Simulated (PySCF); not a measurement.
Input file for PySCF: U-HF/6-31G* on Na2, a point of a bond scan (R = 3.056 Å).

```python
from pyscf import gto, scf, dft, mp
from pyscf.data.elements import chemcore

mol = gto.M(
    atom='''
    Na   -0.00000000   -0.00000000   -1.52777963
    Na    0.00000000    0.00000000    1.52777963
    ''',
    basis='6-31g*',
    cart=True,
    charge=0, spin=0, verbose=3, max_memory=1800)
mf = scf.UHF(mol)
mf.conv_tol = 1e-8
mf.max_cycle = 100
mf.init_guess_breaksym = True
mf.kernel()
if not mf.converged:
    mf = mf.newton().run(mf.mo_coeff, mf.mo_occ)
for _ in range(4):
    mo, _, stable, _ = mf.stability(return_status=True)
    if stable:
        break
    mf.kernel(mf.make_rdm1(mo, mf.mo_occ))
```

It printed:

```
converged SCF energy = -323.681347961304  <S^2> = 3.9691305e-07  2S+1 = 1.0000008
<class 'pyscf.scf.uhf.UHF'> wavefunction has an internal instability
converged SCF energy = -323.683509598188  <S^2> = 0.40867602  2S+1 = 1.6231772
<class 'pyscf.scf.uhf.UHF'> wavefunction is stable in the internal stability analysis
```

Self-consistency was reached. Its determinant has ⟨S²⟩ = 0.41, a mixture of spin states.

Cost: around 0.29 core-seconds (rough).
